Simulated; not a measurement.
The input, for the program:

```yaml
crystal:
  periodic: [false, false, false]
  atoms:
    - {symbol: Si, position_ang: [0.000000, 0.000000, 0.141067]}
    - {symbol: Be, position_ang: [0.000000, 0.000000, -1.938133]}
    - {symbol: H, position_ang: [0.000000, 0.000000, 1.797067]}
basis:
  gaussian: {orbitals: 6-31G}
magnetization: {spin_polarized: false, initial_magnetization: 3}
hamiltonian: {xc: hf}
output: {orbitals: {seedname: orbitals}}
```

```sh
$ dft run in.yaml --threads 1 --pin off --events-out ev --progress --plain --max-ram 2393MiB
```

**Question.** Roughly how long does this take on 1 thread of Arm Neoverse V1, shared host, and how much host memory?

**Answer.** 0.15 s wall and 0.06 GiB.

```
297 factors; integrals over basis functions are off by at most 2.2e-4 eV
mean field evaluation 1: about -8270.8046 eV, gradient 6.5e0 eV
mean field evaluation 2: about -8270.8100 eV, gradient 6.5e0 eV
mean field evaluation 4: about -8271.9362 eV, gradient 1.4e0 eV
mean field evaluation 8: about -8272.0050 eV, gradient 6.8e-4 eV
mean field -8272.00500615 eV, -303.9905770095 hartree, gradient 1.1e-5 eV, S^2 3.750000; 0 other end points of the search recorded, 0 dependent functions left out
reference -8272.00500615 eV, -303.9905770095 hartree; 11, 8 occupied and 13, 16 virtual orbitals, 297 factors
Total energy: -8272.00500615 eV, -303.9905770095 hartree
```
